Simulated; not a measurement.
# C3H8: molecular dynamics

Aim: follow the molecule's vibrations and see whether its bonds hold. The start is relaxed first. Runs: 100 steps of 0.5 fs under a Langevin thermostat at 1000 K; 100 steps of 0.5 fs at constant energy, with velocities drawn for 1000 K; 100 steps of 3 fs under a Langevin thermostat at 1000 K. SMILES of the start: CCC.

Method: RKS PBE0/def2-SVP.

### Step 1. Starting point

Bond lengths: C1–C2 1.524 Å, C2–C3 1.524 Å, C1–H4 1.088 Å, C1–H5 1.088 Å, C1–H6 1.088 Å, C2–H7 1.092 Å, C2–H8 1.092 Å, C3–H9 1.088 Å, C3–H10 1.088 Å, C3–H11 1.088 Å. Angles (14 of 18 angles, heavy atoms first): C1–C2–C3 111.7°, C1–C2–H7 109.4°, C1–C2–H8 109.4°, C3–C2–H7 109.3°, C3–C2–H8 109.4°, C2–C1–H4 110.5°, C2–C1–H5 110.5°, C2–C1–H6 110.7°, C2–C3–H9 110.8°, C2–C3–H10 110.5°, C2–C3–H11 110.5°, H7–C2–H8 107.6°, H4–C1–H5 108.3°, H4–C1–H6 108.4°.

As a file:

```xyz
11

C    -0.8289    0.7201   -0.6621
C    -0.1264    0.1870    0.5806
C     0.9232   -0.8599    0.2282
H    -1.3326   -0.0869   -1.1903
H    -0.1095    1.1752   -1.3398
H    -1.5698    1.4698   -0.3938
H     0.3518    1.0147    1.1095
H    -0.8657   -0.2530    1.2538
H     1.4151   -1.2299    1.1250
H     1.6800   -0.4344   -0.4276
H     0.4628   -1.7027   -0.2835
```

### Step 2. Preparing the start

File input.yaml:

```yaml
crystal:
  periodic: [false, false, false]
  atoms:
    - { symbol: C, position_ang: [-0.82892, 0.72009, -0.66212] }
    - { symbol: C, position_ang: [-0.12638, 0.18705, 0.58055] }
    - { symbol: C, position_ang: [0.9232, -0.85992, 0.22819] }
    - { symbol: H, position_ang: [-1.33258, -0.08693, -1.19029] }
    - { symbol: H, position_ang: [-0.10953, 1.17521, -1.33981] }
    - { symbol: H, position_ang: [-1.5698, 1.46982, -0.39376] }
    - { symbol: H, position_ang: [0.35175, 1.01466, 1.10948] }
    - { symbol: H, position_ang: [-0.86565, -0.25305, 1.25381] }
    - { symbol: H, position_ang: [1.4151, -1.22987, 1.12501] }
    - { symbol: H, position_ang: [1.68002, -0.43437, -0.42759] }
    - { symbol: H, position_ang: [0.4628, -1.70269, -0.28346] }
basis:
  gaussian: { orbitals: def2-SVP }
hamiltonian:
  xc: pbe0
relax:
  f_tol: 0.02
  max_steps: 40
scf:
  lower_state_search: "off"
```

Run with:

```console
> dft run input.yaml --threads 1 --pin off --max-ram 2048MiB --backend cpu --events-out ev --progress --plain --runs-dir out
```

The log of the run, cut to the lines that bear on the results:

```text
Warning: RAYON_NUM_THREADS=1 ignored (pool sized by the plan → 1); use --threads N
[...]
Functional definition: PBE0
[...]
937 factors; integrals over basis functions are off by at most 2.3e-4 eV
[...]
mean field -3235.44719826 eV, -118.9004914712 hartree, gradient 2.5e-7 eV, S^2 0.000000; 0 other end points of the search recorded, 0 dependent functions left out
[...]
reference -3235.44722145 eV, -118.9004923235 hartree; 13, 13 occupied and 69, 69 virtual orbitals, 937 factors
relax step   1: F+E_penalty+E_count = -3235.44719826 eV  Δ(F+E_penalty+E_count) = +0.000e0 eV  max|allowed force component| = 6.956e-1 eV/Å  Δτ_max = 0.0000 Å  (13 SCF iters, accepted)
[...]
relax step   4: F+E_penalty+E_count = -3235.48005488 eV  Δ(F+E_penalty+E_count) = -1.384e-4 eV  max|allowed force component| = 4.981e-2 eV/Å  Δτ_max = 0.0037 Å  (11 SCF iters, accepted)
[...]
relax step   5: F+E_penalty+E_count = -3235.48011827 eV  Δ(F+E_penalty+E_count) = -6.339e-5 eV  max|allowed force component| = 1.366e-3 eV/Å  Δτ_max = 0.0014 Å  (11 SCF iters, accepted)
Total energy: -3235.48014151 eV, -118.9017021133 hartree
Atom 0 at    -0.837095     0.728553    -0.660245 Å, force     0.000949    -0.000739     0.000491 eV/Å
Atom 1 at    -0.122906     0.183467     0.567597 Å, force    -0.000343     0.000404     0.001366 eV/Å
Atom 2 at     0.928682    -0.865266     0.237295 Å, force    -0.000952     0.000764    -0.000406 eV/Å
Atom 3 at    -1.353748    -0.073939    -1.211822 Å, force    -0.000027    -0.000050    -0.000014 eV/Å
Atom 4 at    -0.127455     1.200914    -1.359139 Å, force    -0.000007     0.000199     0.000072 eV/Å
Atom 5 at    -1.590908     1.484689    -0.391713 Å, force    -0.000131    -0.000062    -0.000299 eV/Å
Atom 6 at     0.349438     1.016250     1.117174 Å, force     0.000116    -0.000253    -0.000586 eV/Å
Atom 7 at    -0.864753    -0.247037     1.262582 Å, force     0.000186    -0.000042    -0.000550 eV/Å
Atom 8 at     1.428369    -1.241523     1.143292 Å, force     0.000190    -0.000158    -0.000205 eV/Å
Atom 9 at     1.708130    -0.455376    -0.425738 Å, force     0.000076     0.000031     0.000032 eV/Å
Atom 10 at     0.482257    -1.730731    -0.279271 Å, force    -0.000057    -0.000095     0.000100 eV/Å
Dipole moment:    -0.002313     0.003451     0.010680 e Å
Checks for a lower state left out: stability, starts, cluster_reference, orbital_swaps, neighbouring_geometries, increment
```

It took 10 s on 1 thread of Arm Neoverse V1, shared host; peak memory 0.13 GiB.

Step by step:

```
step  energy from step 1 (eV)  largest force component (eV/Å)
   1                   0.0000                          0.6956
   2                  -0.0298                          0.2146
   3                  -0.0327                          0.0762
   4                  -0.0329                          0.0498
   5                  -0.0329                          0.0014
```

Step 1 is the start.

After: Bond lengths: C1–C2 1.521 Å, C2–C3 1.521 Å, C1–H4 1.102 Å, C1–H5 1.102 Å, C1–H6 1.101 Å, C2–H7 1.104 Å, C2–H8 1.104 Å, C3–H9 1.101 Å, C3–H10 1.102 Å, C3–H11 1.102 Å. Angles (14 of 18 angles, heavy atoms first): C1–C2–C3 113.3°, C1–C2–H7 109.4°, C1–C2–H8 109.4°, C3–C2–H7 109.4°, C3–C2–H8 109.4°, C2–C1–H4 111.3°, C2–C1–H5 111.3°, C2–C1–H6 111.8°, C2–C3–H9 111.8°, C2–C3–H10 111.3°, C2–C3–H11 111.3°, H7–C2–H8 105.6°, H4–C1–H5 107.2°, H4–C1–H6 107.5°.

### Step 3. Run 1

100 steps of 0.5 fs under a Langevin thermostat at 1000 K, from the relaxed start. H is given a mass of 3.016 u.

File input.yaml:

```yaml
crystal:
  periodic: [false, false, false]
  atoms:
    - { symbol: C, position_ang: [-0.837095, 0.728553, -0.660245] }
    - { symbol: C, position_ang: [-0.122906, 0.183467, 0.567597] }
    - { symbol: C, position_ang: [0.928682, -0.865266, 0.237295] }
    - { symbol: H, position_ang: [-1.353748, -0.073939, -1.211822] }
    - { symbol: H, position_ang: [-0.127455, 1.200914, -1.359139] }
    - { symbol: H, position_ang: [-1.590908, 1.484689, -0.391713] }
    - { symbol: H, position_ang: [0.349438, 1.01625, 1.117174] }
    - { symbol: H, position_ang: [-0.864753, -0.247037, 1.262582] }
    - { symbol: H, position_ang: [1.428369, -1.241523, 1.143292] }
    - { symbol: H, position_ang: [1.70813, -0.455376, -0.425738] }
    - { symbol: H, position_ang: [0.482257, -1.730731, -0.279271] }
basis:
  gaussian: { orbitals: def2-SVP }
hamiltonian:
  xc: pbe0
md:
  timestep: 0.5
  n_steps: 100
  ensemble: nvt_langevin
  temperature: 1000.0
  initial_velocities: maxwell_boltzmann
  seed: 531556
  friction: 0.02
  masses: [{ species: H, mass: 3.016 }]
scf:
  lower_state_search: "off"
```

Run with:

```console
> dft run input.yaml --threads 1 --pin off --max-ram 2048MiB --backend cpu --events-out ev --progress --plain --runs-dir out
```

The log of the run, cut to the lines that bear on the results:

```text
Warning: RAYON_NUM_THREADS=1 ignored (pool sized by the plan → 1); use --threads N
[...]
Functional definition: PBE0
[...]
937 factors; integrals over basis functions are off by at most 2.3e-4 eV
[...]
mean field -3235.48011828 eV, -118.9017012594 hartree, gradient 2.2e-7 eV, S^2 0.000000; 0 other end points of the search recorded, 0 dependent functions left out
[...]
reference -3235.48014152 eV, -118.9017021137 hartree; 13, 13 occupied and 69, 69 virtual orbitals, 937 factors
md step     0: t =     0.00 fs  T =   909.1 K  F+E_penalty+E_count = -3235.48011828 eV  E_kin = 1.292600 eV  (13 SCF iters)
[...]
md step    12: t =     6.00 fs  T =   535.8 K  F+E_penalty+E_count = -3234.72392653 eV  E_kin = 0.761770 eV  (18 SCF iters)
[...]
md step    24: t =    12.00 fs  T =   447.6 K  F+E_penalty+E_count = -3234.55543526 eV  E_kin = 0.636475 eV  (18 SCF iters)
[...]
md step    36: t =    18.00 fs  T =   760.4 K  F+E_penalty+E_count = -3234.88158262 eV  E_kin = 1.081158 eV  (17 SCF iters)
[...]
md step    46: t =    23.00 fs  T =   413.1 K  F+E_penalty+E_count = -3234.30383454 eV  E_kin = 0.587415 eV  (17 SCF iters)
md step    47: t =    23.50 fs  T =   442.3 K  F+E_penalty+E_count = -3234.28625934 eV  E_kin = 0.628959 eV  (17 SCF iters)
```

### Step 4. The log goes on: dynamics from the start

The log, continued, cut to the lines that bear on the results:

```text
md step    48: t =    24.00 fs  T =   434.9 K  F+E_penalty+E_count = -3234.28973021 eV  E_kin = 0.618423 eV  (17 SCF iters)
[...]
md step    61: t =    30.50 fs  T =   590.1 K  F+E_penalty+E_count = -3234.43975240 eV  E_kin = 0.839079 eV  (17 SCF iters)
[...]
md step    74: t =    37.00 fs  T =   909.5 K  F+E_penalty+E_count = -3234.85758958 eV  E_kin = 1.293211 eV  (16 SCF iters)
[...]
md step    87: t =    43.50 fs  T =   859.3 K  F+E_penalty+E_count = -3234.55862552 eV  E_kin = 1.221863 eV  (16 SCF iters)
[...]
md step    99: t =    49.50 fs  T =   295.3 K  F+E_penalty+E_count = -3233.79670564 eV  E_kin = 0.419850 eV  (16 SCF iters)
[...]
md step   100: t =    50.00 fs  T =   377.7 K  F+E_penalty+E_count = -3233.82184990 eV  E_kin = 0.537084 eV  (16 SCF iters)
Total energy: -3233.82187259 eV, -118.8407618545 hartree
[...]
Atom 2 at     0.884145    -0.809092     0.312719 Å, force     0.921379     3.110089    -2.191597 eV/Å
Atom 3 at    -1.447325    -0.276526    -1.198718 Å, force    -1.556558    -2.720058    -1.233079 eV/Å
Atom 4 at    -0.142102     0.837358    -1.255565 Å, force    -2.032844     0.220065    -0.017785 eV/Å
Atom 5 at    -1.777895     1.347636    -0.522253 Å, force    -0.392306     0.245631    -0.133860 eV/Å
Atom 6 at     0.167905     1.123798     0.925551 Å, force     0.979707     2.247954     1.308632 eV/Å
Atom 7 at    -0.573940    -0.449283     1.453104 Å, force    -1.310892     1.793093    -0.369975 eV/Å
Atom 8 at     1.049118    -1.343603     1.146851 Å, force     1.526106    -1.570610     4.006859 eV/Å
Atom 9 at     1.852649    -0.556398    -0.160934 Å, force    -0.213572     0.557667     0.187124 eV/Å
Atom 10 at     0.567204    -1.624606    -0.230889 Å, force    -1.581643    -1.885781    -2.337691 eV/Å
Dipole moment:     0.018584    -0.036485     0.000692 e Å
Checks for a lower state left out: stability, starts, cluster_reference, orbital_swaps, neighbouring_geometries, increment
```

Wall time 3.3 min (1 thread of Arm Neoverse V1, shared host); peak memory 0.13 GiB.

### Step 5. Frames and traces

The trajectory, every 4 steps (energies from step 0):

```
time (fs)  T (K)  potential energy change (meV/atom)
      0.0    909                                 0.0
      2.0    731                                17.7
      4.0    546                                46.5
      6.0    536                                68.7
      8.0    493                                66.8
     10.0    508                                66.6
     12.0    448                                84.1
     14.0    409                                94.8
     16.0    643                                71.7
     18.0    760                                54.4
     20.0    644                                66.1
     22.0    523                                96.9
     24.0    435                               108.2
     26.0    694                                83.5
     28.0    755                                71.8
     30.0    602                                90.7
     32.0    527                                93.4
     34.0    786                                70.5
     36.0    974                                53.3
     38.0    894                                67.5
     40.0    837                                95.6
     42.0    913                                96.1
     44.0    853                                80.3
     46.0    841                                89.3
     48.0    459                               134.1
     50.0    378                               150.8
```

time (fs), T (K) and a bar:
```
      0.0        909 ############################
      2.0        731 ###################
      4.5        597 ############
      6.5        481 ######
      8.5        510 #######
     11.0        430 ###
     13.0        373 
     15.0        471 #####
     17.5        708 #################
     19.5        607 ############
     21.5        543 #########
     24.0        435 ###
     26.0        694 #################
     28.5        735 ###################
     30.5        590 ###########
     32.5        638 ##############
     35.0        952 ##############################
     37.0        910 ############################
     39.0        852 #########################
     41.5        890 ###########################
     43.5        859 #########################
     45.5        864 #########################
     48.0        459 ####
     50.0        378
```

### Step 6. Snapshots as a file

Extended XYZ, with forces in eV/Å:

```xyz
11
time_fs=6.0 T=536 dE=0.7562
C    -0.849    0.738   -0.684   -0.534   -2.047   -0.915
C    -0.178    0.172    0.517    4.285    2.080    1.944
C     0.955   -0.815    0.290   -0.975   -3.246   -0.092
H    -1.295   -0.237   -1.130   -0.242    1.813    0.219
H    -0.225    1.137   -1.508    0.133    0.175    0.555
H    -1.568    1.478   -0.303   -0.352   -0.134   -0.685
H     0.387    0.984    1.178   -1.339   -0.903   -1.206
H    -0.887   -0.215    1.183   -1.565   -0.867    1.215
H     1.560   -1.310    1.123   -1.047    1.174   -0.292
H     1.650   -0.386   -0.365    1.621    0.980   -1.232
H     0.618   -1.748   -0.289    0.016    0.975    0.490
11
time_fs=12.5 T=412 dE=0.9806
C    -0.882    0.688   -0.733    1.445    0.952    2.115
C    -0.130    0.203    0.527   -2.606   -3.863    0.095
C     0.965   -0.838    0.332    0.581    0.540   -3.329
H    -1.299   -0.216   -1.067   -1.601   -1.170   -0.872
H    -0.325    1.091   -1.580    0.547    0.392    0.057
H    -1.562    1.437   -0.290   -0.431   -0.227   -0.903
H     0.306    0.871    1.167    1.088    2.944    1.565
H    -1.018   -0.223    1.174    1.538    0.474   -0.860
H     1.544   -1.327    1.083    0.305    0.393    1.771
H     1.684   -0.268   -0.334   -0.012   -0.693    0.630
H     0.763   -1.734   -0.285   -0.855    0.257   -0.269
11
time_fs=19.0 T=624 dE=0.6266
C    -0.878    0.630   -0.735    0.818   -0.523    0.089
C    -0.137    0.160    0.556    0.135    0.946    0.027
C     0.978   -0.866    0.324    1.917    1.030    0.701
H    -1.441   -0.285   -1.013    0.125    0.427   -0.558
H    -0.329    1.061   -1.628   -0.140   -0.555    0.964
H    -1.619    1.353   -0.413   -0.435    0.513   -0.052
H     0.262    0.986    1.241   -0.215   -0.567   -1.155
H    -1.034   -0.136    1.090   -0.045   -1.025    0.879
H     1.584   -1.252    1.243   -1.381    0.648   -1.191
H     1.730   -0.248   -0.243   -0.123   -0.560    0.308
H     0.802   -1.707   -0.348   -0.656   -0.333   -0.011
11
time_fs=25.0 T=496 dE=1.0938
C    -0.861    0.586   -0.756   -3.527    0.119    1.863
C    -0.143    0.155    0.591    1.271    1.924   -1.754
C     1.014   -0.864    0.349   -1.168   -0.553    1.288
H    -1.581   -0.306   -1.009    1.663    1.263   -0.254
H    -0.358    1.018   -1.622    0.582   -0.311   -0.127
H    -1.720    1.378   -0.489    1.892   -1.232   -0.376
H     0.172    1.049    1.263    0.115   -1.062   -1.380
H    -1.021   -0.124    1.095   -1.085   -1.630    1.441
H     1.496   -1.196    1.361   -0.972   -0.051   -1.847
H     1.776   -0.342   -0.170    1.305    1.043   -0.546
H     0.769   -1.663   -0.443   -0.076    0.489    1.690
11
time_fs=31.0 T=589 dE=1.0618
C    -0.931    0.559   -0.745    2.192    1.628    0.931
C    -0.136    0.188    0.604   -2.844   -2.117   -1.958
C     1.017   -0.882    0.388   -0.797    5.531   -2.438
H    -1.539   -0.263   -1.001   -0.491   -1.626   -1.018
H    -0.369    1.032   -1.611    0.009   -1.122    0.718
H    -1.675    1.329   -0.603   -0.534    0.738    0.818
H     0.137    1.052    1.158    0.740    1.146    0.567
H    -1.053   -0.257    1.197    1.932    0.382   -0.536
H     1.274   -1.167    1.336    1.153   -1.898    2.472
H     1.872   -0.345   -0.155   -0.635   -0.420    1.090
H     0.697   -1.501   -0.393   -0.725   -2.242   -0.645
11
time_fs=37.5 T=884 dE=0.6721
C    -0.943    0.562   -0.678   -0.706   -0.612   -2.289
C    -0.192    0.185    0.570    1.239    0.690    0.119
C     0.973   -0.826    0.366   -0.760   -0.339    0.434
H    -1.520   -0.332   -1.096    0.773    0.810    0.317
H    -0.342    0.984   -1.537    0.221   -0.737    0.711
H    -1.702    1.352   -0.655   -0.283    0.137    0.998
H     0.183    1.133    1.069   -0.396   -0.971   -0.072
H    -0.833   -0.398    1.233   -0.634    0.527    0.428
H     1.120   -1.290    1.466    0.406    0.697   -2.728
H     1.892   -0.365   -0.133   -0.846   -0.655    0.903
H     0.523   -1.585   -0.377    0.986    0.453    1.179
11
time_fs=44.0 T=853 dE=0.8830
C    -1.003    0.547   -0.658   -1.369   -0.242   -0.980
C    -0.223    0.209    0.560    1.541   -0.706    1.406
C     0.921   -0.796    0.335   -1.924   -2.456   -0.189
H    -1.460   -0.348   -1.174    0.116    0.621    0.639
H    -0.239    0.867   -1.361    0.149    0.573   -0.673
H    -1.787    1.370   -0.571    0.857   -0.941    0.110
H     0.192    1.164    0.981   -0.381   -0.720    0.241
H    -0.601   -0.483    1.342   -1.746    1.516    0.093
H     1.048   -1.346    1.322    0.832    0.788   -0.983
H     1.820   -0.457   -0.141    0.980    0.274   -0.287
H     0.453   -1.656   -0.304    0.945    1.292    0.624
11
time_fs=50.0 T=378 dE=1.6583
C    -1.096    0.517   -0.662    5.000    2.557    1.867
C    -0.218    0.221    0.609   -1.339   -4.555   -1.085
C     0.884   -0.809    0.313    0.921    3.110   -2.192
H    -1.447   -0.277   -1.199   -1.557   -2.720   -1.233
H    -0.142    0.837   -1.256   -2.033    0.220   -0.018
H    -1.778    1.348   -0.522   -0.392    0.246   -0.134
H     0.168    1.124    0.926    0.980    2.248    1.309
H    -0.574   -0.449    1.453   -1.311    1.793   -0.370
H     1.049   -1.344    1.147    1.526   -1.571    4.007
H     1.853   -0.556   -0.161   -0.214    0.558    0.187
H     0.567   -1.625   -0.231   -1.582   -1.886   -2.338
```

On run 1: Against a set 1000 K the second half averages 743 K with a spread of 176 K; 89 meV/atom has gone into potential energy, and a thermostat that acts over some 50 fs has not made it up in 50 fs. The bonds all hold.

### Step 7. Run 2

100 steps of 0.5 fs at constant energy, with velocities drawn for 1000 K, from the relaxed start. H is given a mass of 2.014 u.

input.yaml, as its differences from that of step 3:

```diff
@@ -21,8 +21,7 @@
   n_steps: 100
-  ensemble: nvt_langevin
+  ensemble: nve
   temperature: 1000.0
   initial_velocities: maxwell_boltzmann
-  seed: 531556
-  friction: 0.02
-  masses: [{ species: H, mass: 3.016 }]
+  seed: 241950
+  masses: [{ species: H, mass: 2.014 }]
 scf:
```

Run with:

```console
> dft run input.yaml --threads 1 --pin off --max-ram 2048MiB --backend cpu --events-out ev --progress --plain --runs-dir out
```

The log of the run, cut to the lines that bear on the results:

```text
Warning: RAYON_NUM_THREADS=1 ignored (pool sized by the plan → 1); use --threads N
[...]
Functional definition: PBE0
[...]
937 factors; integrals over basis functions are off by at most 2.3e-4 eV
[...]
mean field -3235.48011828 eV, -118.9017012594 hartree, gradient 2.2e-7 eV, S^2 0.000000; 0 other end points of the search recorded, 0 dependent functions left out
[...]
reference -3235.48014152 eV, -118.9017021137 hartree; 13, 13 occupied and 69, 69 virtual orbitals, 937 factors
md step     0: t =     0.00 fs  T =  1000.0 K  F+E_penalty+E_count = -3235.48011828 eV  E_kin = 1.163340 eV  conserved = -3234.31677829 eV  (13 SCF iters)
[...]
md step    12: t =     6.00 fs  T =   592.0 K  F+E_penalty+E_count = -3235.00365016 eV  E_kin = 0.688717 eV  conserved = -3234.31493316 eV  (18 SCF iters)
[...]
md step    24: t =    12.00 fs  T =   406.1 K  F+E_penalty+E_count = -3234.78507544 eV  E_kin = 0.472427 eV  conserved = -3234.31264881 eV  (16 SCF iters)
[...]
md step    36: t =    18.00 fs  T =   421.0 K  F+E_penalty+E_count = -3234.80201349 eV  E_kin = 0.489787 eV  conserved = -3234.31222639 eV  (16 SCF iters)
[...]
md step    47: t =    23.50 fs  T =   438.7 K  F+E_penalty+E_count = -3234.82476932 eV  E_kin = 0.510401 eV  conserved = -3234.31436879 eV  (17 SCF iters)
md step    48: t =    24.00 fs  T =   389.7 K  F+E_penalty+E_count = -3234.76701078 eV  E_kin = 0.453328 eV  conserved = -3234.31368281 eV  (17 SCF iters)
```

### Step 8. The output, continued: dynamics from the start

The log, continued, cut to the lines that bear on the results:

```text
md step    49: t =    24.50 fs  T =   346.3 K  F+E_penalty+E_count = -3234.71583723 eV  E_kin = 0.402867 eV  conserved = -3234.31296981 eV  (18 SCF iters)
[...]
md step    62: t =    31.00 fs  T =   557.6 K  F+E_penalty+E_count = -3234.96317020 eV  E_kin = 0.648631 eV  conserved = -3234.31453905 eV  (18 SCF iters)
[...]
md step    75: t =    37.50 fs  T =   471.5 K  F+E_penalty+E_count = -3234.86357169 eV  E_kin = 0.548568 eV  conserved = -3234.31500345 eV  (18 SCF iters)
[...]
md step    88: t =    44.00 fs  T =   663.5 K  F+E_penalty+E_count = -3235.08777156 eV  E_kin = 0.771867 eV  conserved = -3234.31590485 eV  (17 SCF iters)
[...]
md step    99: t =    49.50 fs  T =   445.0 K  F+E_penalty+E_count = -3234.83153077 eV  E_kin = 0.517649 eV  conserved = -3234.31388189 eV  (18 SCF iters)
[...]
Atom 2 at     0.950564    -0.773433     0.228853 Å, force     3.364030    -1.883636     0.845095 eV/Å
Atom 3 at    -1.856480     0.452469    -0.869868 Å, force    -1.152027    -0.830687     0.291381 eV/Å
Atom 4 at    -0.355250     0.467537    -1.561481 Å, force     1.068440    -0.031325    -1.206456 eV/Å
Atom 5 at    -0.900274     1.751825    -0.502556 Å, force     0.224218     1.320936    -0.213030 eV/Å
Atom 6 at     0.178730     0.960413     1.146989 Å, force     0.240543    -0.652654    -0.243980 eV/Å
Atom 7 at    -0.936726    -0.330196     1.296246 Å, force     0.859103    -0.165155    -1.124420 eV/Å
Atom 8 at     1.475898    -1.210487     1.138783 Å, force    -0.679262     0.418225    -0.634140 eV/Å
Atom 9 at     1.773414    -0.227178    -0.267603 Å, force    -0.188200     0.249318    -0.063278 eV/Å
Atom 10 at     0.802799    -1.632497    -0.423607 Å, force    -0.670772    -0.338351    -0.284505 eV/Å
Dipole moment:    -0.000623     0.025822    -0.006268 e Å
Checks for a lower state left out: stability, starts, cluster_reference, orbital_swaps, neighbouring_geometries, increment
```

Run time: 3.2 min. Hardware: 1 thread of Arm Neoverse V1, shared host; peak memory 0.13 GiB.

[end of part 1 of 2]
